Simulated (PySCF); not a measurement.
# C₂H₄F₂O: NMR shifts, electronic excitations and K edges in gas and solvents

Aim: compute the NMR shifts, electronic excitations and K edges of C₂H₄F₂O (`COC(F)F`), and see what a dielectric continuum does where one was used.

Programs: PySCF 2.14.0, with density-fitted response routines of our own. Each step states its level of theory. These are calculated values for one molecule, in the gas phase or a continuum, unless marked as measured. Atoms are numbered from 0 throughout.

## Step 1: The molecule as given

9 atoms, charge 0, multiplicity 1; geometry from: GFN2-xTB. The atoms were then displaced at random by about 0.01 Å, so the start is not that level's minimum.

Bonds of the start (Å): C0–O1 1.44, O1–C2 1.36, C2–F3 1.36, C2–F4 1.32, C0–H5 1.09, C0–H6 1.11, C0–H7 1.06, C2–H8 1.13.

## Step 2: Relaxing the molecule at PBE0-D3(BJ)/def2-SVP

What the job is given:

```
{"job": {"xc": "PBE0", "basis": "def2-SVP", "d3": "d3bj", "grid": 1, "shake": 0.01, "kind": "geom"}, "charge": 0, "multiplicity": 1}
C      1.194130    -0.218950     0.202660
O     -0.158810    -0.642130     0.438170
C     -1.125790     0.139480    -0.112350
F     -1.123590     0.010070    -1.463480
F     -2.300160    -0.260650     0.344110
H      1.401630    -0.214820    -0.871530
H      1.326940     0.819750     0.582050
H      1.831530    -0.882160     0.727890
H     -0.988070     1.232250     0.118760
```

On the command line:

```bash
$ OMP_NUM_THREADS=1 python probes_run.py task.json out
```

One launch serves the whole session: the jobs run in the order shown.

What it wrote:

```text
step   0  E = -352.89419816  max force = 0.039673
step   1  E = -352.89492728  max force = 0.015970
step   2  E = -352.89615631  max force = 0.003939
step   3  E = -352.89634942  max force = 0.002401
step   4  E = -352.89645572  max force = 0.001480
step   5  E = -352.89650915  max force = 0.001754
step   6  E = -352.89652444  max force = 0.001235
step   7  E = -352.89653007  max force = 0.000261
optimisation converged
```

Wall time 39 s (1 thread of Intel Xeon at 2.50GHz, shared host); peak memory 0.39 GiB.

Relaxation path:

| step | energy from step 0 (eV) | largest force component (eV/Å) |
| --- | --- | --- |
| 0 | 0.0000 | 2.0401 |
| 1 | -0.0198 | 0.8212 |
| 2 | -0.0533 | 0.2026 |
| 3 | -0.0585 | 0.1235 |
| 4 | -0.0614 | 0.0761 |
| 5 | -0.0629 | 0.0902 |
| 6 | -0.0633 | 0.0635 |
| 7 | -0.0635 | 0.0134 |

Close pairs (by a distance rule), those that changed most:

```csv
bond,before (Å),after (Å),change (Å)
C0–H7,1.059,1.097,+0.038
C0–O1,1.437,1.407,-0.030
C2–H8,1.125,1.109,-0.016
O1–C2,1.360,1.350,-0.010
C2–F4,1.322,1.331,+0.009
C0–H6,1.114,1.106,-0.008
C0–H5,1.094,1.102,+0.008
C2–F3,1.357,1.353,-0.004
```

The final coordinates are the input of the step that follows.

| at the end point | value |
| --- | --- |
| point group (found at 0.08 Å tolerance) | C1 |
| rotational constants (GHz, main isotopes) | 9.528, 4.127, 3.107 |
| dipole moment (D) | 2.74 |

## Step 3: NMR shieldings: PBE0/pcSseg-1 in chloroform

What the job is given:

```
{"job": {"kind": "nmr", "xc": "PBE0", "basis": "pcSseg-1", "solvent": "chloroform", "pop": true}, "charge": 0, "multiplicity": 1}
C      0.995606     0.352368     0.550948
O      0.019162    -0.654530     0.437184
C     -0.962910    -0.392118    -0.450478
F     -0.480373    -0.371639    -1.714693
F     -1.853365    -1.377820    -0.369291
H      1.553712     0.482429    -0.390334
H      0.544974     1.320705     0.836620
H      1.690330     0.038758     1.339577
H     -1.464535     0.581322    -0.272474
```

Method: GIAO PBE0/pcSseg-1 NMR shielding, non-relativistic, IEF-PCM chloroform.

What it wrote:

```text
coarse grid: 7912 points
cycle   1  E = -352.9788680922  dE =  7.040e-01  |g| = 8.100e-01  |ddm| = 2.405e+00
cycle   2  E = -352.8914171338  dE =  8.745e-02  |g| = 1.119e+00  |ddm| = 8.725e-01
cycle   3  E = -353.0854774952  dE = -1.941e-01  |g| = 3.223e-02  |ddm| = 5.180e-01
cycle   4  E = -353.0856050010  dE = -1.275e-04  |g| = 1.763e-02  |ddm| = 2.275e-02
cycle   5  E = -353.0856498606  dE = -4.486e-05  |g| = 7.214e-03  |ddm| = 1.182e-02
cycle   6  E = -353.0856578029  dE = -7.942e-06  |g| = 9.442e-04  |ddm| = 3.827e-03
final grid: 78320 points
cycle   7  E = -353.1368421868  dE = -2.429e-05  |g| = 9.089e-03  |ddm| = 1.395e-02
cycle   8  E = -353.1368311357  dE =  1.105e-05  |g| = 1.231e-02  |ddm| = 9.898e-03
cycle   9  E = -353.1368565735  dE = -2.544e-05  |g| = 7.809e-04  |ddm| = 5.830e-03
cycle  10  E = -353.1368566961  dE = -1.226e-07  |g| = 1.771e-04  |ddm| = 5.995e-04
cycle  11  E = -353.1368567003  dE = -4.176e-09  |g| = 8.709e-05  |ddm| = 1.247e-04
cycle  12  E = -353.1368567013  dE = -9.993e-10  |g| = 1.050e-05  |ddm| = 4.136e-05
converged SCF energy = -353.1368567013

GIAO shielding tensors (ppm)
atom      isotropic    diamagn.    paramagn.     s11        s22        s33       span
  0 C      131.383     245.604    -114.221    102.748    108.592    182.808     80.060
  1 O      250.101     397.538    -147.437    180.792    246.983    322.529    141.736
  2 C       61.917     238.561    -176.645     45.684     62.016     78.051     32.367
  3 F      282.710     474.266    -191.556    219.145    259.768    369.218    150.074
  4 F      282.912     470.503    -187.591    198.825    299.885    350.027    151.203
  5 H       27.698      29.092      -1.395     23.398     26.124     33.572     10.174
  6 H       27.838      28.952      -1.114     24.246     25.449     33.819      9.573
  7 H       27.402      27.991      -0.589     23.697     25.254     33.255      9.557
  8 H       25.346      27.747      -2.400     22.949     23.504     29.587      6.639
```

It took 16 s on 1 thread of Intel Xeon at 2.50GHz, shared host; peak memory 0.52 GiB.

Shifts follow as δ = σ(reference) − σ, with reference shieldings (ppm) from runs at the same level and on the same kind of geometry: ¹H TMS 31.25, ¹³C TMS 185.2, ¹⁹F CFCl3 179.6, ¹⁷O H2O 341.0. The references are single molecules in the same continuum, so shifts against H2O, NH3, PH3, H3PO4 or CFCl3 are not on the usual liquid scales and can be off by tens of ppm. Atoms listed in one row are averaged.

```csv
atoms,environment,σ (ppm),δ (ppm)
C2,sp3 CH bonded to 2 F and O,61.9,123.2
C0,methyl carbon bonded to O,131.4,53.8
H8,hydrogen on an sp3 CH bonded to 2 F and O,25.35,5.90
"H5, H6, H7",hydrogen on a methyl carbon bonded to O,27.65,3.60
O1,ether oxygen,250.1,90.9
"F3, F4",fluorine of a CF2 group,282.8,-103.2
```

The run also stored atomic charges by several schemes (e):

```csv
atoms,Mulliken,IAO,Hirshfeld,ESP fit
C0,-0.07,-0.21,-0.03,-0.18
O1,-0.49,-0.38,-0.16,-0.31
C2,0.67,0.61,0.20,0.46
"F3, F4",-0.30,-0.31,-0.12,-0.22
```

Mayer bond orders: C0–O1 0.88, O1–C2 1.06, C2–F3 0.95, C2–F4 1.01.

## Step 4: NMR shieldings: PBE0/pcSseg-1 in dichloromethane

Settings changed since step 3:

```diff
@@ -1,2 +1,2 @@
-{"job": {"kind": "nmr", "xc": "PBE0", "basis": "pcSseg-1", "solvent": "chloroform", "pop": true}, "charge": 0, "multiplicity": 1}
+{"job": {"kind": "nmr", "xc": "PBE0", "basis": "pcSseg-1", "solvent": "dichloromethane", "pop": false}, "charge": 0, "multiplicity": 1}
 C      0.995606     0.352368     0.550948
```

Method: GIAO PBE0/pcSseg-1 NMR shielding, non-relativistic, IEF-PCM dichloromethane.

What it wrote:

```text
coarse grid: 7912 points
cycle   1  E = -352.9805607986  dE =  7.024e-01  |g| = 8.080e-01  |ddm| = 2.405e+00
cycle   2  E = -352.8948392209  dE =  8.572e-02  |g| = 1.113e+00  |ddm| = 8.630e-01
cycle   3  E = -353.0865186304  dE = -1.917e-01  |g| = 3.181e-02  |ddm| = 5.121e-01
cycle   4  E = -353.0866448719  dE = -1.262e-04  |g| = 1.702e-02  |ddm| = 2.221e-02
cycle   5  E = -353.0866866292  dE = -4.176e-05  |g| = 7.124e-03  |ddm| = 1.149e-02
cycle   6  E = -353.0866943902  dE = -7.761e-06  |g| = 9.582e-04  |ddm| = 3.757e-03
final grid: 78320 points
cycle   7  E = -353.1378742172  dE = -2.428e-05  |g| = 9.120e-03  |ddm| = 1.396e-02
cycle   8  E = -353.1378632044  dE =  1.101e-05  |g| = 1.233e-02  |ddm| = 9.912e-03
cycle   9  E = -353.1378887101  dE = -2.551e-05  |g| = 7.776e-04  |ddm| = 5.819e-03
cycle  10  E = -353.1378888314  dE = -1.213e-07  |g| = 1.749e-04  |ddm| = 5.912e-04
cycle  11  E = -353.1378888355  dE = -4.066e-09  |g| = 8.662e-05  |ddm| = 1.234e-04
cycle  12  E = -353.1378888365  dE = -9.860e-10  |g| = 1.033e-05  |ddm| = 4.095e-05
converged SCF energy = -353.1378888365

GIAO shielding tensors (ppm)
atom      isotropic    diamagn.    paramagn.     s11        s22        s33       span
  0 C      131.340     245.638    -114.298    102.559    108.445    183.017     80.457
  1 O      250.709     397.720    -147.011    181.558    247.387    323.181    141.623
  2 C       61.878     238.580    -176.703     45.844     61.965     77.825     31.981
  3 F      283.613     474.344    -190.731    219.836    261.394    369.610    149.774
  4 F      284.014     470.605    -186.591    199.792    301.503    350.746    150.954
  5 H       27.687      29.090      -1.403     23.383     26.103     33.575     10.192
  6 H       27.776      28.893      -1.117     24.185     25.377     33.766      9.581
  7 H       27.386      27.976      -0.589     23.679     25.229     33.252      9.573
  8 H       25.293      27.663      -2.371     22.895     23.436     29.546      6.651
```

Run time: 15 s. Hardware: 1 thread of Intel Xeon at 2.50GHz, shared host; peak memory 0.53 GiB.

In short: δ C2 123.4, C0 54.0, O1 91.3, F3 -103.7, H8 5.95, H5 3.63 ppm (means over like atoms).

## Step 5: Ultraviolet spectrum: CAM-B3LYP/def2-SVPD

Settings changed since step 4:

```diff
@@ -1,2 +1,2 @@
-{"job": {"kind": "nmr", "xc": "PBE0", "basis": "pcSseg-1", "solvent": "dichloromethane", "pop": false}, "charge": 0, "multiplicity": 1}
+{"job": {"kind": "uv", "xc": "CAM-B3LYP", "basis": "def2-SVPD", "dynamic": true, "nstates": 6, "ntriplets": 0}, "charge": 0, "multiplicity": 1}
 C      0.995606     0.352368     0.550948
```

Level: TDDFT CAM-B3LYP/def2-SVPD, vertical, gas phase, core orbitals frozen in the response.

What it wrote:

```text
coarse grid: 7912 points
cycle   1  E = -352.9849245046  dE =  7.480e-01  |g| = 8.519e-01  |ddm| = 3.425e+00
cycle   2  E = -352.9428295569  dE =  4.209e-02  |g| = 1.036e+00  |ddm| = 1.457e+00
cycle   3  E = -353.1159334948  dE = -1.731e-01  |g| = 4.298e-02  |ddm| = 7.956e-01
cycle   4  E = -353.1162271060  dE = -2.936e-04  |g| = 1.798e-02  |ddm| = 5.149e-02
cycle   5  E = -353.1162877918  dE = -6.069e-05  |g| = 6.010e-03  |ddm| = 1.991e-02
cycle   6  E = -353.1162937142  dE = -5.922e-06  |g| = 2.295e-03  |ddm| = 6.118e-03
final grid: 78320 points
cycle   7  E = -353.1712697646  dE = -2.174e-05  |g| = 3.928e-03  |ddm| = 3.533e-02
cycle   8  E = -353.1712691884  dE =  5.762e-07  |g| = 4.505e-03  |ddm| = 7.819e-03
cycle   9  E = -353.1712726815  dE = -3.493e-06  |g| = 3.873e-04  |ddm| = 3.452e-03
cycle  10  E = -353.1712727090  dE = -2.747e-08  |g| = 1.358e-04  |ddm| = 4.607e-04
cycle  11  E = -353.1712727127  dE = -3.640e-09  |g| = 4.720e-05  |ddm| = 1.629e-04
cycle  12  E = -353.1712727130  dE = -3.431e-10  |g| = 7.130e-06  |ddm| = 3.491e-05
converged SCF energy = -353.1712727130

Static polarisability (au): isotropic 33.670, principal 31.084 31.610 38.316

Singlet excitations
state   eV       nm        f      main configurations
  1   8.5051    145.8   0.02847   H->L 0.94
  2   9.1943    134.8   0.00856   H->L+1 0.82
  3   9.5806    129.4   0.06034   H->L+2 0.62, H->L+3 0.19, H->L+4 0.11
  4   9.7885    126.7   0.02178   H-1->L 0.90
  5   9.9202    125.0   0.04893   H->L+3 0.61, H->L+2 0.24
  6  10.2156    121.4   0.01883   H->L+4 0.69, H->L+2 0.09
```

Wall time 26 s (1 thread of Intel Xeon at 2.50GHz, shared host); peak memory 0.62 GiB.

Frontier orbitals and where they lie:

```csv
orbital,eV,atoms
HOMO−3,-13.30,"F4 43 %, F3 41 %, C0 7 %"
HOMO−2,-12.84,"F4 26 %, F3 21 %, C0 13 %"
HOMO−1,-11.70,"O1 42 %, C0 15 %, F3 11 %"
HOMO,-10.49,"O1 58 %, C0 14 %, H5 7 %"
LUMO,1.23,"C0 33 %, C2 14 %, H6 13 %"
LUMO+1,1.88,"C2 20 %, H8 16 %, O1 12 %"
LUMO+2,2.44,"O1 30 %, F3 17 %, F4 12 %"
```

With each of the 6 states as a Gaussian band of 0.4 eV half-width at 1/e, the curve within the window shown has maxima at 146 nm (ε 1,200), 127 nm (ε 4,800) L/(mol cm). Beyond the last state computed it falls off for lack of states. The curve at chosen wavelengths:

(nm, ε (L/mol/cm)): (118, 693), (120, 1548), (121, 2110), (123, 3346), (124, 3919), (126, 4696), (127, 4817), (129, 4473), (130, 4057), (132, 2983), (133, 2433), (135, 1518), (136, 1194), (138, 834), (139, 782), (141, 859), (142, 947), (144, 1118), (145, 1165), (147, 1133), (148, 1056), (150, 820), (151, 685), (153, 432), (154, 327), (156, 171)

Further results of this job:

```
           property  computed
  dipole moment (D)      2.92
polarisability (Å³)      4.99
 HOMO–LUMO gap (eV)     11.72
      −ε(HOMO) (eV)     10.49
C6 with itself (au)       601
```

(Part 1 of 2 ends here.)
